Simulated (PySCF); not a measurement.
B3LYP has the VWN-RPA correlation part, as in Gaussian. 

**C$_{4}$H$_{6}$, SMILES `C1=CCC1` (charge 0, multiplicity 1)**

Computed with B3LYP-D3(BJ)/def2-TZVP run with PySCF.

| Item | Result |
|---|---|
| HOMO | -6.94 eV |
| dipole moment | 0.15 D |
| LUMO | 0.23 eV |
| HOMO–LUMO gap | 7.17 eV |
| total energy | -4246.19 eV |
| cost | very roughly 30 core-seconds |

```xyz
10

C      0.4667    -1.0424     0.0005
C      1.1354     0.1120     0.0523
C     -0.1121     0.9718     0.0138
C     -0.8981    -0.3852    -0.0470
H      0.7716    -2.0811    -0.0061
H      2.1873     0.3627     0.1035
H     -0.2262     1.6071    -0.8673
H     -0.3044     1.5730     0.9052
H     -1.5492    -0.5760     0.8089
H     -1.4710    -0.5419    -0.9636
```
Charge 0, spin multiplicity 1.
